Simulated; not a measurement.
# Cl2 ··· CH3F

The pair of Cl2 (SMILES ClCl, atoms 1–2) and CH3F (SMILES CF, atoms 3–7), both closed shells, in one local arrangement (a lower one may exist), relaxed at PBE0-D4/def2-TZVP:

Cl1  (0.179, 0.911, -2.643)
Cl2  (0.040, -1.062, -2.523)
C3  (-0.102, 0.027, 1.052)
F4  (1.207, 0.094, 0.633)
H5  (-0.730, 0.578, 0.348)
H6  (-0.181, 0.471, 2.047)
H7  (-0.414, -1.019, 1.086)
(Å)

Computed with an electronic-structure code (basis: def2-TZVPPD, with def2-QZVPPD for the basis limit); correlated methods freeze the cores. B3LYP uses VWN-RPA correlation. Extrapolation: Hartree–Fock as exp(−7.88 √X), correlation as X^−2.97. Interaction energies count from these two fragments, frozen as in the pair, with the counterpoise correction; negative means bound.

Question: What is the interaction energy by CCSD(T) at an estimated basis limit (MP2 extrapolated from triple and quadruple zeta, plus CCSD(T) − MP2 in triple zeta)? (Judge from chemistry; the value comes from the calculation.)

Answer: The calculation gives: -4.3 kJ/mol. Hartree–Fock alone gives 3.0 kJ/mol at the basis limit, so without correlation the pair would not bind at this distance. It counts from the two fragments frozen as in the pair.

The same quantity by other methods in triple zeta, and each one's difference from that estimate:
```
   method  E_int (kJ/mol)  difference
   PBE-D4            -4.7        -0.5
revPBE-D4            -3.7         0.6
  BLYP-D4            -3.6         0.7
r2SCAN-D4            -4.3         0.0
   B97M-V            -4.1         0.2
  PBE0-D4            -4.2         0.1
 B3LYP-D4            -4.1         0.2
 HSE06-D4            -4.1         0.1
  wB97X-V            -4.6        -0.3
  wB97M-V            -4.3         0.0
   B2PLYP            -0.3         4.0
       HF             3.1         7.4
      MP2            -3.6         0.6
     CCSD            -2.3         1.9
  CCSD(T)            -3.3         1.0
```
Differences are method less estimate.

Question: Which atoms make the shortest contact between the fragments?

Answer: Cl1 and H5, 3.14 Å apart.

Basis-set superposition shift (counterpoise-corrected less uncorrected): CCSD(T) 2.5; MP2 2.3; HF 0.6; PBE0-D4 0.5; wB97M-V 0.5 kJ/mol.

No T1 diagnostic of these runs exceeds 0.011.

For scale, one of the runs: CCSD(T)/def2-TZVPPD, 230 basis functions, launched by `dft run in.yaml --threads 4 --pin off --events-out ev --progress --plain --max-ram 9574MiB`. Hardware: 4 CPU threads of an Intel Xeon 6975P-C, shared host. Wall time 22 s; peak host memory 4.1 GiB.
